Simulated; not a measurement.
in.yaml

```yaml
crystal:
  periodic: [false, false, false]
  atoms:
    - {symbol: Al, position_ang: [0.000000, 0.000000, 0.000000]}
    - {symbol: As, position_ang: [0.000000, 0.000000, 2.035000]}
basis:
  gaussian: {orbitals: cc-pVDZ}
total_charge: 1
correlation: {method: sc_nevpt2, electrons: outside_noble_gas, active_space: {window: {electrons: 3, orbitals: 3}}}
magnetization: {spin_polarized: true, initial_magnetization: 1}
```

```sh
$ dft run in.yaml --threads 1 --pin off --events-out ev --progress --plain --max-ram 2393MiB
```

(1) One thing in this input was set wrong on purpose, beside settings that are merely unusual. What is the gravest fault, and what does the program do?

Answers

(1) Active space on unrestricted orbitals. How the run ends: refused.
```
Error: invalid value for `correlation.active_space`: it starts from restricted Hartree–Fock orbitals; set hamiltonian.xc: hf without magnetization.spin_polarized
```

Run time: the run behind this (2 atoms in its input) lasted 0.03 s of wall time on one thread of Arm Neoverse V2. The host was shared with other jobs. The program was a development build.
